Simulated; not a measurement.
Geometry optimisation, RKS B3LYP/STO-3G.

The input (input.yaml):

```yaml
crystal:
  periodic: [false, false, false]
  atoms:
    - { symbol: C, position_ang: [1.1021, -1.6969, -1.6259] }
    - { symbol: C, position_ang: [1.7166, -0.6647, -0.6962] }
    - { symbol: C, position_ang: [0.8011, -0.2429, 0.4662] }
    - { symbol: C, position_ang: [-0.3292, 0.5616, 0.0513] }
    - { symbol: C, position_ang: [-1.1902, 1.0251, 1.2549] }
    - { symbol: "N", position_ang: [-2.3622, 1.8091, 0.8485] }
    - { symbol: H, position_ang: [0.7267, -2.5321, -1.0913] }
    - { symbol: H, position_ang: [1.8061, -1.9684, -2.4045] }
    - { symbol: H, position_ang: [0.2077, -1.184, -2.1161] }
    - { symbol: H, position_ang: [2.0365, 0.2254, -1.2359] }
    - { symbol: H, position_ang: [2.6218, -1.1218, -0.2746] }
    - { symbol: H, position_ang: [0.5456, -1.1264, 1.0596] }
    - { symbol: H, position_ang: [1.3877, 0.3945, 1.1465] }
    - { symbol: H, position_ang: [-1.0755, -0.0611, -0.556] }
    - { symbol: H, position_ang: [-0.0954, 1.3969, -0.5466] }
    - { symbol: H, position_ang: [-1.5076, 0.2117, 1.8957] }
    - { symbol: H, position_ang: [-0.5506, 1.6972, 1.9021] }
    - { symbol: H, position_ang: [-2.982, 1.2197, 0.3009] }
    - { symbol: H, position_ang: [-2.9011, 2.0527, 1.6777] }
basis:
  gaussian: { orbitals: STO-3G }
hamiltonian:
  xc: b3lyp
relax:
  f_tol: 0.02
  max_steps: 40
scf:
  lower_state_search: "off"
```

Command:

```bash
$ dft run input.yaml --threads 1 --pin off --max-ram 2048MiB --backend cpu --events-out ev --progress --plain --runs-dir out
```

Question: Where does it end, and by what steps?

Answer: The run converged. Limits of this set-up: minimal basis. After 5 steps the energy has fallen by 0.775 eV; N6 moved furthest, 0.11 Å.

| step | energy less start (eV) | largest force component (eV/Å) | accepted |
| --- | --- | --- | --- |
| 0 | 0.0000 | 6.153 | yes |
| 1 | -0.7030 | 1.113 | yes |
| 2 | -0.7655 | 0.296 | yes |
| 3 | -0.7710 | 0.395 | yes |
| 4 | -0.7742 | 0.058 | yes |
| 5 | -0.7746 | 0.014 | yes |

```xyz
19
Properties=species:S:1:pos:R:3
C 1.085 -1.708 -1.652
C 1.765 -0.676 -0.705
C 0.866 -0.235 0.495
C -0.387 0.590 0.065
C -1.231 1.054 1.292
N -2.408 1.901 0.824
H 0.785 -2.608 -1.094
H 1.782 -2.011 -2.448
H 0.189 -1.280 -2.126
H 2.058 0.216 -1.286
H 2.692 -1.120 -0.302
H 0.540 -1.130 1.054
H 1.475 0.376 1.184
H -1.025 -0.017 -0.599
H -0.070 1.481 -0.504
H -1.539 0.163 1.884
H -0.611 1.691 1.951
H -3.043 1.217 0.315
H -2.965 2.093 1.709
```

Run time: 17 s on 1 CPU thread of a shared host.
